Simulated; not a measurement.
Input (RI-MP2/cc-pVTZ):
A basis named .json is the Basis Set Exchange file of that set.

Input:
```yaml
crystal:
  periodic: [false, false, false]
  atoms:
    - {symbol: C, position_ang: [0.00010828, -0.00148279, -0.32151983]}
    - {symbol: C, position_ang: [-0.00039060, 0.00534905, 1.15985624]}
    - {symbol: F, position_ang: [-0.00863346, 1.24906228, -0.79005262]}
    - {symbol: F, position_ang: [1.08957641, -0.62224940, -0.78105262]}
    - {symbol: F, position_ang: [-1.08015060, -0.63766366, -0.78171222]}
    - {symbol: N, position_ang: [-0.00077674, 0.01063706, 2.30647695]}
basis:
  gaussian:
    orbitals: cc-pVTZ
    fitting: {mean_field: def2-universal-jkfit, correlation: cc-pVTZ-RIFIT.json}
magnetization: {spin_polarized: false}
correlation: {method: mp2, electrons: outside_noble_gas}
```

Output:

```
Functional definition: HF
integrals: 0.14 GiB planned
458 factors; integrals over basis functions are off by at most 8.9e-1 eV
486 factors; integrals over basis functions are off by at most 5.3e-1 eV
mean field: 0.49 GiB planned
mean field evaluation 1: about -11658.4320 eV, gradient 5.3e1 eV
mean field evaluation 2: about -11660.6991 eV, gradient 4.3e1 eV
mean field evaluation 4: about -11663.8388 eV, gradient 2.7e0 eV
mean field evaluation 8: about -11663.8564 eV, gradient 8.3e-7 eV
mean field -11663.85635883 eV, -428.6388151413 hartree, gradient 8.3e-7 eV, S^2 0.000000; 0 other end points of the search recorded, 0 dependent functions left out
6 core orbitals not correlated
reference -11663.85635883 eV, -428.6388151413 hartree; 17, 17 occupied and 157, 157 virtual orbitals, 486 factors
second order -33.64160201 eV of doubles, -0.00000000 eV of singles
Total energy: -11697.49796084 eV, -429.8751212121 hartree
```
